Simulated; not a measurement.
The input, for the program:

```yaml
crystal:
  periodic: [false, false, false]
  atoms:
    - {symbol: O, position_ang: [0.083462, -1.138501, 0.941568]}
    - {symbol: Ge, position_ang: [-0.019270, 0.039524, -0.788603]}
    - {symbol: Si, position_ang: [0.024050, 0.611822, 1.460342]}
    - {symbol: H, position_ang: [-0.606218, -1.824495, 1.195694]}
basis:
  gaussian: {orbitals: "6-31G*"}
magnetization: {spin_polarized: false, initial_magnetization: 1}
hamiltonian: {xc: hf}
output: {forces: true, orbitals: {seedname: orbitals}}
```

```sh
$ dft run in.yaml --threads 1 --pin off --events-out ev --progress --plain --max-ram 2393MiB
```

Output:

```
633 factors; integrals over basis functions are off by at most 1.1e-3 eV
mean field evaluation 1: about -66377.1837 eV, gradient 2.8e1 eV
mean field evaluation 2: about -66377.2017 eV, gradient 2.8e1 eV
mean field evaluation 4: about -66378.8858 eV, gradient 2.8e0 eV
mean field evaluation 8: about -66378.9426 eV, gradient 4.5e-1 eV
mean field evaluation 16: about -66378.9517 eV, gradient 3.6e-5 eV
mean field evaluation 32: about -66377.9054 eV, gradient 2.0e0 eV
mean field evaluation 64: about -66378.1071 eV, gradient 1.0e0 eV
mean field evaluation 96: about -66378.9407 eV, gradient 3.6e-1 eV
mean field evaluation 128: about -66377.9293 eV, gradient 7.2e-2 eV
mean field -66378.95174860 eV, -2439.3814834917 hartree, gradient 2.8e-5 eV, S^2 0.750000; 0 other end points of the search recorded, 0 dependent functions left out
the calculation of the forces begins
reference -66378.95174860 eV, -2439.3814834917 hartree; 28, 27 occupied and 43, 44 virtual orbitals, 633 factors
Total energy: -66378.95174860 eV, -2439.3814834917 hartree
Atom 0 at     0.083462    -1.138501     0.941568 Å, force    -1.912936    -1.675896     0.857173 eV/Å
Atom 1 at    -0.019270     0.039524    -0.788603 Å, force     0.039625     0.131363    -0.543803 eV/Å
Atom 2 at     0.024050     0.611822     1.460342 Å, force    -0.023269    -0.343290     0.205237 eV/Å
Atom 3 at    -0.606218    -1.824495     1.195694 Å, force     1.896580     1.887823    -0.518606 eV/Å
Dipole moment:    -0.214353    -0.098743     0.125798 e Å
```

Forces (eV/Å):
```
O   -1.913 -1.676  0.857
Ge   0.040  0.131 -0.544
Si  -0.023 -0.343  0.205
H    1.897  1.888 -0.519
```

Ran on 1 thread of Arm Neoverse V1, shared host: 3.4 s wall, 0.2 GiB peak host memory.
